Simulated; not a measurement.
**Nudged elastic band run: AlH5S**

Input file:

```yaml
crystal:
  periodic: [false, false, false]
  atoms:
    - { symbol: Al, position_ang: [-0.609785, 0.52365, -0.522066] }
    - { symbol: S, position_ang: [1.530449, 0.64495, -1.236456] }
    - { symbol: H, position_ang: [-1.55104, -0.403978, -1.410737] }
    - { symbol: H, position_ang: [-1.028065, 1.379536, 0.762348] }
    - { symbol: H, position_ang: [0.144013, -1.852805, 1.186522] }
    - { symbol: H, position_ang: [-0.524074, -1.801098, 1.510465] }
    - { symbol: H, position_ang: [2.0386, 1.509645, -0.290177] }
basis:
  gaussian: { orbitals: "6-31G" }
hamiltonian:
  xc: r2scan
  dispersion: d4
neb:
  order_check: false
  images: 7
  f_tol: 0.05
  max_iterations: 49
  final_atoms:
    - { symbol: Al, position_ang: [-1.16040908, 0.1269571, 0.14506503] }
    - { symbol: S, position_ang: [1.36101666, 0.13515597, -0.67429176] }
    - { symbol: H, position_ang: [-1.73503267, -0.66149553, -1.13794797] }
    - { symbol: H, position_ang: [-1.29379159, 1.73039832, 0.24009306] }
    - { symbol: H, position_ang: [1.71549008, -1.1864852, -0.5349272] }
    - { symbol: H, position_ang: [-0.91426822, -0.7039005, 1.5100023] }
    - { symbol: H, position_ang: [2.02709282, 0.55926984, 0.45190554] }
  initial_path:
    images:
      - { positions_ang: [[-0.609785, 0.52365, -0.522066], [1.530449, 0.64495, -1.236456], [-1.55104, -0.403978, -1.410737], [-1.028065, 1.379536, 0.762348], [0.144013, -1.852805, 1.186522], [-0.524074, -1.801098, 1.510465], [2.0386, 1.509645, -0.290177]] }
      - { positions_ang: [[-0.688706, 0.43123881, -0.44192965], [1.56075393, 0.48173923, -1.11117811], [-1.64300022, -0.39776375, -1.36976742], [-1.07998856, 1.40031313, 0.70869939], [0.27607139, -1.62035282, 1.00554282], [-0.41826501, -1.66013047, 1.37813853], [1.99323248, 1.36485587, -0.16960656]] }
      - { positions_ang: [[-0.76762701, 0.33882763, -0.3617933], [1.59105887, 0.31852847, -0.98590021], [-1.73496044, -0.3915495, -1.32879784], [-1.13191213, 1.42109026, 0.65505079], [0.40812977, -1.38790065, 0.82456363], [-0.31245603, -1.51916294, 1.24581206], [1.94786495, 1.22006674, -0.04903613]] }
      - { positions_ang: [[-0.84654801, 0.24641644, -0.28165695], [1.6213638, 0.1553177, -0.86062232], [-1.82692066, -0.38533525, -1.28782826], [-1.18383569, 1.44186738, 0.60140218], [0.54018816, -1.15544847, 0.64358445], [-0.20664704, -1.37819542, 1.1134856], [1.90249743, 1.07527761, 0.07153431]] }
      - { positions_ang: [[-0.92546901, 0.15400525, -0.2015206], [1.65166874, -0.00789307, -0.73534443], [-1.91888087, -0.379121, -1.24685868], [-1.23575925, 1.46264451, 0.54775357], [0.67224655, -0.92299629, 0.46260526], [-0.10083805, -1.23722789, 0.98115913], [1.8571299, 0.93048849, 0.19210475]] }
      - { positions_ang: [[-0.98420403, 0.14724322, -0.11487419], [1.57900572, 0.02786919, -0.72008126], [-1.87291882, -0.44971463, -1.219631], [-1.25026734, 1.52958296, 0.47083844], [0.93305743, -0.98886852, 0.21322215], [-0.30419559, -1.10389604, 1.11336992], [1.89962063, 0.83768382, 0.25705494]] }
      - { positions_ang: [[-1.04293905, 0.14048118, -0.02822778], [1.5063427, 0.06363145, -0.70481809], [-1.82695677, -0.52030827, -1.19240332], [-1.26477542, 1.59652142, 0.39392332], [1.19386831, -1.05474075, -0.03616097], [-0.50755313, -0.9705642, 1.24558071], [1.94211136, 0.74487916, 0.32200514]] }
      - { positions_ang: [[-1.10167406, 0.13371914, 0.05841863], [1.43367968, 0.09939371, -0.68955493], [-1.78099472, -0.5909019, -1.16517565], [-1.27928351, 1.66345987, 0.31700819], [1.4546792, -1.12061297, -0.28554409], [-0.71091067, -0.83723235, 1.3777915], [1.98460209, 0.6520745, 0.38695534]] }
      - { positions_ang: [[-1.16040908, 0.1269571, 0.14506503], [1.36101666, 0.13515597, -0.67429176], [-1.73503267, -0.66149553, -1.13794797], [-1.29379159, 1.73039832, 0.24009306], [1.71549008, -1.1864852, -0.5349272], [-0.91426822, -0.7039005, 1.5100023], [2.02709282, 0.55926984, 0.45190554]] }
```

Run as:

```bash
$ dft run input.yaml --threads 1 --pin off --max-ram 2048MiB --backend cpu --events-out ev --progress --plain --runs-dir out
```

Output, in part (warnings, iteration lines, the closing report on the highest movable image, with atoms numbered from 0):

```
NEB end point (image 0): max|allowed force component| = 2.913e-2 eV/Å (the criterion of neb.relax_end_points is 1.000e-2)
NEB end point (image 8): max|allowed force component| = 6.287e-3 eV/Å (the criterion of neb.relax_end_points is 1.000e-2)
NEB iter   1: max|band force component| = 2.431e0 eV/Å  barrier→ = 1.5515 eV  barrier← = 0.8333 eV  Δτ_max = 0.2000 Å  (189 SCF iters)
NEB iter   2: max|band force component| = 8.952e-1 eV/Å  barrier→ = 1.2190 eV  barrier← = 0.5007 eV  Δτ_max = 0.1973 Å  (165 SCF iters)
NEB iter   3: max|band force component| = 6.163e-1 eV/Å  barrier→ = 1.2447 eV  barrier← = 0.5265 eV  Δτ_max = 0.1312 Å  (168 SCF iters)
NEB iter   4: max|band force component| = 4.761e-1 eV/Å  barrier→ = 1.2113 eV  barrier← = 0.4930 eV  CI = image 4  Δτ_max = 0.1137 Å  (167 SCF iters)
NEB iter   5: max|band force component| = 2.434e-1 eV/Å  barrier→ = 1.2598 eV  barrier← = 0.5415 eV  CI = image 4  Δτ_max = 0.0784 Å  (162 SCF iters)
NEB iter   6: max|band force component| = 9.753e-2 eV/Å  barrier→ = 1.2488 eV  barrier← = 0.5305 eV  CI = image 4  Δτ_max = 0.0315 Å  (165 SCF iters)
NEB iter   7: max|band force component| = 6.265e-2 eV/Å  barrier→ = 1.2489 eV  barrier← = 0.5306 eV  CI = image 4  Δτ_max = 0.0161 Å  (155 SCF iters)
NEB iter   8: max|band force component| = 1.527e-2 eV/Å  barrier→ = 1.2483 eV  barrier← = 0.5300 eV  CI = image 4  Δτ_max = 0.0000 Å  (293 SCF iters)
Total energy: -17508.67140234 eV, -643.4318062322 hartree
Atom 0 at    -0.973201     0.115105    -0.106062 Å, force    -0.010657    -0.004382     0.002624 eV/Å
Atom 1 at     1.530394    -0.003829    -0.744167 Å, force     0.010083    -0.002310     0.010753 eV/Å
Atom 2 at    -1.760606    -0.554725    -1.317433 Å, force     0.000251     0.002084     0.000469 eV/Å
Atom 3 at    -1.200149     1.475318     0.696360 Å, force     0.002477     0.002990     0.002205 eV/Å
Atom 4 at     0.706540    -0.840991     0.361287 Å, force    -0.005594     0.002178     0.008217 eV/Å
Atom 5 at    -0.322659    -1.095981     0.939001 Å, force     0.010716     0.002246    -0.014771 eV/Å
Atom 6 at     2.019779     0.905003     0.170914 Å, force    -0.007276    -0.002806    -0.009498 eV/Å
Dipole moment:     0.001076     0.155186     0.251964 e Å
```

The run converged. A vibrational analysis at the climbing image gives one clearly imaginary mode, 890i cm⁻¹: a first-order saddle point. The orbitals stay closed-shell, which can raise the energy where a bond breaks towards radicals; this wasn't checked here. Limits of this set-up: no polarisation functions.

Final band (atoms are numbered from 1 in the order of the input):

| image | path coordinate (Å) | energy (kJ/mol) | H5–H6 (Å) | Al1–H6 (Å) | S2–H5 (Å) |
| --- | --- | --- | --- | --- | --- |
| 0 | 0.00 | 0.0 | 0.74 | 3.09 | 3.75 |
| 1 | 0.59 | 1.7 | 0.74 | 2.82 | 3.21 |
| 2 | 1.18 | 11.5 | 0.75 | 2.47 | 2.73 |
| 3 | 1.76 | 54.3 | 0.80 | 2.04 | 2.19 |
| 4 | 2.35 | 120.4 | 1.21 | 1.73 | 1.61 |
| 5 | 2.94 | 94.9 | 1.92 | 1.63 | 1.40 |
| 6 | 3.53 | 74.5 | 2.65 | 1.62 | 1.37 |
| 7 | 4.12 | 70.1 | 3.18 | 1.62 | 1.38 |
| 8 | 4.71 | 69.3 | 3.37 | 1.62 | 1.38 |

Time of the run: 4.3 min on 1 CPU thread of a shared host.
